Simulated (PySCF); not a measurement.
**Level of theory and gas-phase deprotonation enthalpies: pyridine**

Structure: `c1ccncc1` (C5H5N). Atom numbers as in the mapped SMILES `[cH:1]1[cH:2][cH:3][n:4][cH:5][cH:6]1`. These are map numbers, not IUPAC locants.

All levels share the PBE0-D3(BJ)/ma-def2-SVP structures and the GFN2-xTB thermal terms; only the single-point energies (PySCF) change. Values are gas-phase deprotonation enthalpies (298 K, kJ/mol).

```
                       level    C1    C2    C3     time
     PBE-D3(BJ)/ma-def2-TZVP  1627  1635  1668    100 s
    BLYP-D3(BJ)/ma-def2-TZVP  1629  1637  1668    100 s
    BP86-D3(BJ)/ma-def2-TZVP  1629  1637  1669    100 s
M06-2X/ma-def2-TZVP (grid 3)  1632  1641  1675     78 s
     PBE0-D3(BJ)/aug-cc-pVDZ  1637  1645  1680     23 s
    PBE0-D3(BJ)/ma-def2-TZVP  1644  1653  1687        –
       PBE0-D3(BJ)/def2-SVPD  1647  1656  1693     19 s
 M06-L/ma-def2-TZVP (grid 3)  1653  1662  1696  2.5 min
          PBE0-D3(BJ)/6-31G*  1700  1710  1748    8.3 s
```

Times are wall times for all single points of a level on 1 thread of AMD EPYC 7B13, a shared host; the dash marks the run that also made the structures. BLYP, BP86, M06-L, PBE ran on a slower path of this set-up, which computes the density-fitting integrals anew in every SCF cycle while the other levels store them. So the times needn't show the usual order of cost, and those levels read slower than they are.

The widest spread is that of C3: 81 kJ/mol, from 1668 to 1748.

Known limits: the order of C1 and C2 is undecided: the gaps lie inside the method's error (some 10 kJ/mol, one structure a species).

Bases without diffuse functions serve anions poorly.

Differences come from unrounded values, so a last digit can differ from that of the printed terms.
